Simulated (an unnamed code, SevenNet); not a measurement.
For Ti (P6/mmm, No. 191, 3 atoms in the cell; start mp-72; another form than the element's usual one), the machine-learned potential SevenNet-0 (trained on PBE and PBE+U data) gives:

```
Property                          Value
------------------------------  -------
equilibrium lattice constant a  4.549 Å
c axis length                   2.860 Å
```

Problem. What does LDA (PAW; the unnamed code) give for the same quantities?

Solution. 
- lattice constant a: 4.453 Å (drops by 2.1 %)
- lattice parameter c: 2.770 Å (decreases by 3.1 %)

Changes are worked out from the printed values.

Unless a cell is named, each level is at its own relaxed cell (SevenNet-0 17.08, LDA 15.86 Å³/atom).

Caveats: the relaxation could not lower the start's symmetry, so the cell can be a saddle point above a distorted one (SevenNet-0, LDA). The unnamed code's density-functional and Hartree–Fock values are scalar-relativistic unless marked +SOC, with PAW data made under PBE.

A start named mp-… is a Materials Project structure, which need not be a measured phase.
